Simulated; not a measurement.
Input file:

```yaml
crystal:
  periodic: [false, false, false]
  atoms:
    - {symbol: C, position_ang: [0.000000, -0.214501, 2.273453]}
    - {symbol: Ge, position_ang: [0.000000, 0.078542, 0.391845]}
    - {symbol: Si, position_ang: [0.000000, -0.160665, -1.922927]}
    - {symbol: H, position_ang: [0.000000, 1.372452, -1.749119]}
basis:
  gaussian: {orbitals: 6-31G}
magnetization: {spin_polarized: false, initial_magnetization: 1}
correlation: {active_space: {ras: {orbitals: [6, 1, 26], electrons: 13, max_holes: 2, max_particles: 2}, fixed_orbitals: true}}
output: {forces: true}
```

```sh
$ dft run in.yaml --threads 1 --pin off --events-out ev --progress --plain --max-ram 2393MiB
```

Log:

```
549 factors; integrals over basis functions are off by at most 2.3e-4 eV
mean field evaluation 1: about -65362.9141 eV, gradient 1.2e1 eV
mean field evaluation 2: about -65362.9795 eV, gradient 1.2e1 eV
mean field evaluation 4: about -65364.1066 eV, gradient 4.2e0 eV
mean field evaluation 8: about -65364.3788 eV, gradient 1.0e0 eV
mean field evaluation 16: about -65364.4235 eV, gradient 2.1e-6 eV
mean field evaluation 32: about -65360.9117 eV, gradient 1.5e-6 eV
mean field evaluation 64: about -65363.0247 eV, gradient 1.3e-6 eV
mean field evaluation 96: about -65361.0815 eV, gradient 1.2e0 eV
mean field evaluation 128: about -65359.7572 eV, gradient 7.5e0 eV
mean field evaluation 160: about -65363.1089 eV, gradient 1.4e0 eV
mean field evaluation 192: about -65363.6415 eV, gradient 3.8e-3 eV
mean field -65364.42346231 eV, -2402.0982566425 hartree, gradient 2.1e-6 eV, S^2 0.750000; 16 other end points of the search recorded, 0 dependent functions left out
reference -65364.42346231 eV, -2402.0982566425 hartree; 27, 26 occupied and 26, 27 virtual orbitals, 549 factors
state -65369.32874456 eV, -2402.2785224402 hartree
the calculation of the forces begins
Total energy: -65369.32874456 eV, -2402.2785224402 hartree
Atom 0 at     0.000000    -0.214501     2.273453 Å, force    -0.000000     0.062429    -0.500447 eV/Å
Atom 1 at     0.000000     0.078542     0.391845 Å, force    -0.000000    -0.182038     1.069517 eV/Å
Atom 2 at     0.000000    -0.160665    -1.922927 Å, force     0.000000    -0.374208    -0.336635 eV/Å
Atom 3 at     0.000000     1.372452    -1.749119 Å, force    -0.000000     0.493817    -0.232435 eV/Å
Dipole moment:     0.000000     0.124221    -0.514205 e Å
```

Natural occupations: 1.9841 1.9765 1.9672 1.9551 1.9393 1.9229 0.9848 0.0703 0.0631 0.0316 0.0315 0.0233 0.0135 0.0079 0.0053 0.0043 0.0041 0.0034 0.0030 0.0025 0.0016 0.0012 0.0011 0.0008.

Forces (eV/Å):
```
C    0.000  0.062 -0.500
Ge   0.000 -0.182  1.070
Si   0.000 -0.374 -0.337
H    0.000  0.494 -0.232
```

Ran on 1 thread of Arm Neoverse V1, shared host: 12 s wall, 0.13 GiB peak host memory.
